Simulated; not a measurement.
Wavefunction ladder for C$_{3}$H$_{4}$FN, SMILES `CC(F)=C=N`

Cartesian coordinates in Å:
```
C 0.784 0.830 -0.622
C 0.402 -0.336 0.205
F 1.411 -1.192 0.494
C -0.800 -0.612 0.648
N -1.899 -0.765 1.165
H -0.083 1.466 -0.803
H 1.188 0.508 -1.586
H 1.549 1.424 -0.113
H -2.552 -1.322 0.611
```

The species carries charge 0 and has multiplicity 1. All single points use the PBE0-D4/def2-TZVP geometry. It is one conformer, not always the lowest. Frozen core, restricted reference, the Gaussian-basis code of the program. CBS rows extrapolate triple and quadruple zeta; past MP2 they add the triple-zeta difference.

```
     basis     HF (Eh)  MP2 corr.  CCSD corr.       (T)  CCSD(T) total
  def2-SVP  -269.53708   -0.73833    -0.77367  -0.02550     -270.33625
def2-TZVPP  -269.85988   -0.92405           ?  -0.04096              ?
def2-QZVPP           ?          ?           –         –              –
 CBS(def2)  -269.87338          ?    -1.06761     as TZ              ?
```

(1) Fill in the withheld values. (Best estimate.)

## Answers

(1) Computed: def2-TZVPP CCSD corr.: -0.94796; def2-TZVPP CCSD(T) total: -270.84880; def2-QZVPP HF (Eh): -269.87175; def2-QZVPP MP2 corr.: -0.99279; CBS(def2) MP2 corr.: -1.04370; CBS(def2) CCSD(T) total: -270.98195.

Wall times of runs on this molecule (9 atoms): PBE0-D4/def2-SVP single point, 1.2 s; PBE0-D4/def2-TZVPP single point, 2.8 s; PBE0-D4/def2-QZVPP single point, 7.5 s; MP2/def2-QZVPP single point, 24 s; CCSD(T)/def2-TZVPP single point, 2.2 min; PBE0-D4/def2-TZVP vibrational analysis, 2.3 min. They ran on 2 threads of Arm Neoverse V2. The hosts were shared, and the program was a development build.
